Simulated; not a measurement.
Rock-salt NiO: collinear magnetic orders (afm2, antiferromagnetic of type II; fm, ferromagnetic; nm, non-magnetic) were started and relaxed (plane waves, PAW, no spin–orbit coupling) with PBEsol; r²SCAN.

**Question.** Which order lies lowest at each level, and by how much?

**Answer.** Energies above the lowest order that was run (meV/atom):

| level | afm2 | fm | nm | lowest |
|---|---|---|---|---|
| PBEsol | 0.0 | 132.1 | 140.4 | afm2 |
| r²SCAN | 0.0 | 82.4 | 536.2 | afm2 |

Only these three orders are compared, and differences under about 1 meV/atom are too close to call.

The program is a quantum-chemistry and plane-wave code.
